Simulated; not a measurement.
# Relaxing NbCr₃

The calculation used DFT PBE, scalar-relativistic, plane waves, PAW. Cutoff 420 eV, Γ-centred k mesh, Gaussian smearing, collinear spin, first started from parallel moments.

The start puts NbCr₃ on the Cu3Au (L1_2) structure type (Pm-3m, No. 221), with Nb in place of Au, Cr in place of Cu, at a guessed volume.

```
Nb Cr
1.0
     3.74421    0.00000    0.00000
     0.00000    3.74421    0.00000
     0.00000    0.00000    3.74421
Nb Cr
1 3
Direct
  0.00000 0.00000 0.00000
  0.00000 0.50000 0.50000
  0.50000 0.00000 0.50000
  0.50000 0.50000 0.00000
```

Cell and atoms relax at zero pressure; the relaxation can't lower the symmetry of the start. After a coarse first stage the cell is made exact in the group found at 0.06 Å.

The zero of energy is the elements' standard structures at the same level; no fitted shifts are applied.

(1) What does it relax into?

(2) What are its volume, energy, gap and moment?

Answers

(1) It keeps Pm-3m (No. 221). The result has the Cu3Au (L1_2) structure. Conventional cell: a = 3.798 Å. Around Nb lie 12 Cr at 2.69 Å; Cr has 4 Nb at 2.69 Å and 8 Cr at 2.69 Å.

```cif
data_structure
_symmetry_space_group_name_H-M 'Pm-3m'
_symmetry_Int_Tables_number 221
_cell_length_a 3.7984
_cell_length_b 3.7984
_cell_length_c 3.7984
_cell_angle_alpha 90.000
_cell_angle_beta 90.000
_cell_angle_gamma 90.000
_cell_volume 54.80
loop_
_atom_site_label
_atom_site_type_symbol
_atom_site_symmetry_multiplicity
_atom_site_Wyckoff_symbol
_atom_site_fract_x
_atom_site_fract_y
_atom_site_fract_z
_atom_site_occupancy
Nb1 Nb 1 a 0.00000 0.00000 0.00000 1
Cr1 Cr 3 c 0.00000 0.50000 0.50000 1
```

(2) The volume per atom is 13.70 Å³. The density is 7.54 g/cm³ and the energy over the elements is 0.51 eV/atom. The gap on the 12×12×12 mesh is 0 eV (a metal), the net moment per atom is 0.46 μB and the largest site moment is 0.57 μB.

The final run used a 12×12×12 mesh on its 4-atom cell and 0.10 eV smearing. The k mesh leaves about 4 meV/atom of noise in metals. Symmetry constrained the relaxation, so the result can be a saddle point.

Cost: 3 runs of about 2 core-minutes in all, on Arm Neoverse V1 (shared hosts).